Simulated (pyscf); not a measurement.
Routes from F–GeH: [singlet] + ammonia (NH₃)

Candidate steps break at most two bonds and form at most two. Each was searched with GFN2-xTB (tblite) first. Single points on ωB97X-D3(BJ)/def2-SVP structures (PySCF, gas phase). MP2 and CC: frozen core, UHF for open shells. ΔMP2 is the change of the MP2 total energy from the triple- to the quadruple-zeta basis. Energies: CCSD(T)/def2-TZVPP + ΔMP2(QZVPP), kcal/mol, from the separated reactants, singlet surface; ΔG‡ with ideal gas, 1 atm, RRHO with modes under 100 cm⁻¹ raised to 100, one conformer, R ln 2 for chiral ones without a mode under 150 cm⁻¹.

```csv
products,type,ΔE‡,ΔE,ΔG‡ 298 K,ΔG‡ 900 K,ν‡ (cm⁻¹)
H₂N–GeH: [singlet] + HF,four-centre exchange,3.3,+4.6,–,–,254i
H₂N–GeH₂–F,insertion,29.3,-33.6,37.8,58.1,1567i
```

A dash marks a saddle under its separated products, whose escape then sets the rate. Row 1: On the reactant side the descent ends in an adduct with a Ge–N contact (not fully relaxed), 22.0 kcal/mol under the separated species and 25.5 kcal/mol under the saddle at ωB97X-D3(BJ)/def2-TZVP. On the product side the descent ends in a complex, 4.2 kcal/mol under the separated species and 0.8 kcal/mol under the saddle at ωB97X-D3(BJ)/def2-TZVP. Row 2: On the reactant side the descent ends in an adduct with a Ge–N contact, 25.1 kcal/mol under the separated species and 54.5 kcal/mol under the saddle at ωB97X-D3(BJ)/def2-TZVP. 

Plain bond fissions and candidates not yet searched are not listed, and one of them may be faster. Each barrier is that of the saddle found; lower ones may exist. The CCSD(T) − MP2 part came from the unnamed code, without density fitting, on the same reference. The frozen core leaves the outer d or s,p core shells of the metals and heavy elements correlated in the MP2 and CC values, and def2-TZVPP describes them poorly, which can shift differences by a few kcal/mol. Elements up to Kr have no core potential and no relativistic terms here.
